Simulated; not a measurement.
Input (RPA@PBE/cc-pVTZ):

Input:
```yaml
crystal:
  periodic: [false, false, false]
  atoms:
    - {symbol: C, position_ang: [-0.01841796, -0.01463781, -0.58537806]}
    - {symbol: O, position_ang: [0.13896265, 0.04111335, 0.57449014]}
    - {symbol: H, position_ang: [-1.00119339, -0.24107996, -1.08365280]}
basis:
  gaussian:
    orbitals: cc-pVTZ
hamiltonian:
  xc: pbe
magnetization: {spin_polarized: true, initial_magnetization: 1}
correlation: {method: rpa, electrons: outside_noble_gas}
```

End of the output:

```
integrals: 0.02 GiB planned
440 factors; integrals over basis functions are off by at most 1.1e-3 eV
mean field: 0.15 GiB planned
mean field evaluation 1: about -3093.3222 eV, gradient 2.7e1 eV
mean field evaluation 2: about -3093.3206 eV, gradient 2.7e1 eV
mean field evaluation 4: about -3094.3886 eV, gradient 1.9e1 eV
mean field evaluation 8: about -3095.8271 eV, gradient 1.4e-1 eV
mean field evaluation 16: about -3095.8272 eV, gradient 1.6e-5 eV
mean field -3095.82720325 eV, -113.7695512924 hartree, gradient 2.7e-6 eV, S^2 0.752228; 0 other end points of the search recorded, 0 dependent functions left out
2 core orbitals not correlated
reference -3082.24538007 eV, -113.2704284967 hartree; 6, 5 occupied and 66, 67 virtual orbitals, 440 factors
Total energy: -3098.09059775 eV, -113.8527295061 hartree
```

It need not be the lowest isomer of its formula.
